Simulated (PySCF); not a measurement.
## Induced dipoles and field energies

Compound: C5H7N.
Numbering: `[H]/[N:2]=[CH:3]/[C@:4]12[CH2:5][C@H:6]1[CH2:7]2` (hydrogens: H1 on N2; H8 on C3; H9, H10 on C5; H11 on C6; H12, H13 on C7)

Cartesian coordinates in Å at the GFN2-xTB level; atoms count from 1:
```xyz
13
C5H7N angstrom
H      3.0189   -0.0767   -1.2120
N      2.1606    0.3350   -0.8553
C      1.3566   -0.4820   -0.3232
C      0.1104   -0.0363    0.2277
C     -1.0359   -0.7909    0.8398
C     -1.2868    0.0765   -0.3432
C     -0.5896    1.2924    0.1551
H      1.5366   -1.5644   -0.2145
H     -1.3968   -0.4643    1.8087
H     -1.0734   -1.8650    0.7028
H     -1.6589   -0.1662   -1.3161
H     -0.9257    1.7391    1.0835
H     -0.2204    2.0033   -0.5710
```

Level: B3LYP/def2-SVPD (PySCF); nuclei fixed, core orbitals frozen in the response. Permanent dipole (-0.781, -1.827, 0.039) D (1 au = 2.5417 D). Static polarisability (au):

```
x    79.21   0.97 -10.80
y     0.97  62.80  -3.10
z   -10.80  -3.10  55.15
```

Only the terms in μ and α are kept: μ(F) = μ + αF and ΔE = −μ·F − ½ F·αF.

(1) Apply 0.001 au along ±x, ±y and ±z in turn. Tabulate induced and total dipoles and both energy terms.

(2) For the field (-0.0008, -0.0008, -0.0008) au, what is the induced dipole, and what angle does it make with the field?

(3) At what field along the permanent dipole would the induced dipole along it equal the permanent one, in this linear picture?

(4) What field makes μF equal to kT at 200 K?

(5) A unit point charge sits 9 Å away. Estimate the induction energy −αe²/2R⁴ with the mean polarisability, treating the molecule as a point.

Answers

(1) 
| field along | induced x (D) | induced y (D) | induced z (D) | total size (D) | −μ·F (kJ/mol) | −½F·αF (kJ/mol) |
| --- | --- | --- | --- | --- | --- | --- |
| +x | 0.201 | 0.002 | -0.027 | 1.914 | +0.807 | -0.104 |
| −x | -0.201 | -0.002 | 0.027 | 2.078 | -0.807 | -0.104 |
| +y | 0.002 | 0.160 | -0.008 | 1.840 | +1.887 | -0.082 |
| −y | -0.002 | -0.160 | 0.008 | 2.136 | -1.887 | -0.082 |
| +z | -0.027 | -0.008 | 0.140 | 2.013 | -0.040 | -0.072 |
| −z | 0.027 | 0.008 | -0.140 | 1.972 | +0.040 | -0.072 |

(2) αF = (-0.141, -0.123, -0.084) D, at 11.6° to the field. The polarisability along this direction, F·αF/F², is 57.10 au, against a mean of 65.72 au.

(3) The polarisability along the dipole is 66.31 au, so F = 0.7819 au / 66.31 au = 0.0118 au = 0.61 V/Å; higher-order terms are ignored.

(4) kT = 0.6334 × 10⁻³ Eh, so F = 0.00081 au = 4.17 MV/cm.

(5) R = 17.01 bohr, so the energy is −65.7/(2 × 17.01⁴) Eh = -1.03 kJ/mol. The charge–dipole term at its most favourable orientation, −μe/R², is -7.1 kJ/mol.

One conformer (not necessarily the lowest) at the GFN2-xTB geometry, without solvent, vibrations or thermal averaging.

Cost: the TDDFT B3LYP/def2-SVPD run behind this (13 atoms in its input) took 18 s of wall time on one thread (processor not recorded).
